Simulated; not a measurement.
Chalcopyrite CdSnP₂ was calculated with rVV10 (PAW).

Numerical settings: plane-wave cutoff 520 eV, 8×8×8 k mesh, Fermi–Dirac smearing 0.01 eV, scalar-relativistic PAW data made under PBE.

Results at a series of volumes:

```json
[
 {"V (Å³/atom)": "25.420", "E − E_lowest (meV/atom)": "8.14", "P (GPa)": "2.554"},
 {"V (Å³/atom)": "25.950", "E − E_lowest (meV/atom)": "1.96", "P (GPa)": "1.207"},
 {"V (Å³/atom)": "26.479", "E − E_lowest (meV/atom)": "0.00", "P (GPa)": "0.005"},
 {"V (Å³/atom)": "27.009", "E − E_lowest (meV/atom)": "1.77", "P (GPa)": "-1.057"},
 {"V (Å³/atom)": "27.538", "E − E_lowest (meV/atom)": "6.87", "P (GPa)": "-2.012"}
]
```

**Question.** Estimate the bulk modulus from the pressures at 25.950 and 27.009 Å³/atom, and compare it with a fit to all energies.

**Answer.** B = −V dP/dV. Between V = 25.950 and 27.009 Å³/atom, dP/dV = (-1.057 − (1.207))/(27.009 − 25.950) = -2.14 GPa per Å³/atom; at the midpoint 26.480 Å³/atom this gives B ≈ 56.6 GPa. The third-order Birch–Murnaghan fit gives V0 = 26.483 Å³/atom, B0 = 56.5 GPa, B′ = 4.9, which lies within 1 % of that estimate.

Shape and atoms are relaxed at each volume.

Note: the relaxation could not lower the start's symmetry, so the cell can be a saddle point above a distorted one; the bulk modulus comes from volumes at which shape and atoms were relaxed.

Spin–orbit coupling is not included.

The computed numbers hold no vibrational or temperature effects.
